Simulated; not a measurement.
Input for the program: R-RI-MP2/aug-cc-pVTZ on CH4 (SMILES C) with ghost functions. Files ending in .json are basis or fitting sets from the Basis Set Exchange.

Input:
```yaml
crystal:
  periodic: [false, false, false]
  atoms:
    - {symbol: C, position_ang: [0.03190326, 0.02945807, -0.07735461]}
    - {symbol: H, position_ang: [-0.97734099, -0.28654657, 0.18376286]}
    - {symbol: H, position_ang: [0.26346853, 0.96972907, 0.42142123]}
    - {symbol: H, position_ang: [0.74163091, -0.73660622, 0.23239895]}
    - {symbol: H, position_ang: [0.09864521, 0.16842008, -1.15532657]}
basis:
  gaussian:
    orbitals: aug-cc-pVTZ
    fitting: {mean_field: def2-universal-JKFIT, correlation: aug-cc-pVTZ-RIFIT.json}
    ghost_atoms:
      - {symbol: O, position_ang: [0.17707972, 1.08615226, 3.40432379]}
      - {symbol: C, position_ang: [-0.05277024, -0.04810807, 3.33054021]}
      - {symbol: O, position_ang: [-0.28264038, -1.18239652, 3.26019981]}
magnetization: {spin_polarized: false}
correlation: {method: mp2, electrons: outside_noble_gas}
scf: {lower_state_search: off}
```

Program output:

```
WARN dft: RAYON_NUM_THREADS=1 ignored (pool sized by the plan → 1); use --threads N
Functional definition: HF
these checks for a lower state are left out or cut short: stability, starts, cluster_reference, orbital_swaps, neighbouring_geometries, increment
integrals: 0.24 GiB planned
376 factors; integrals over basis functions are off by at most 9.7e-1 eV
mean field: 0.40 GiB planned
mean field evaluation 1: about -1092.8183 eV, gradient 2.5e1 eV
mean field evaluation 2: about -1094.0507 eV, gradient 9.4e0 eV
mean field evaluation 4: about -1094.2672 eV, gradient 2.0e-1 eV
mean field evaluation 8: about -1094.2674 eV, gradient 1.2e-6 eV
mean field -1094.26741285 eV, -40.2135857013 hartree, gradient 1.2e-6 eV, S^2 0.000000; 0 other end points of the search recorded, 0 dependent functions left out
1 core orbitals not correlated
608 factors; their error is unknown
reference -1094.26741285 eV, -40.2135857013 hartree; 4, 4 occupied and 271, 271 virtual orbitals, 608 factors
second order -5.46684176 eV of doubles, -0.00000000 eV of singles
Total energy: -1099.73425461 eV, -40.4144884304 hartree
Checks for a lower state left out: stability, starts, cluster_reference, orbital_swaps, neighbouring_geometries, increment
```

Self-consistency was reached.

Cost: around 1.7 core-seconds (rough).
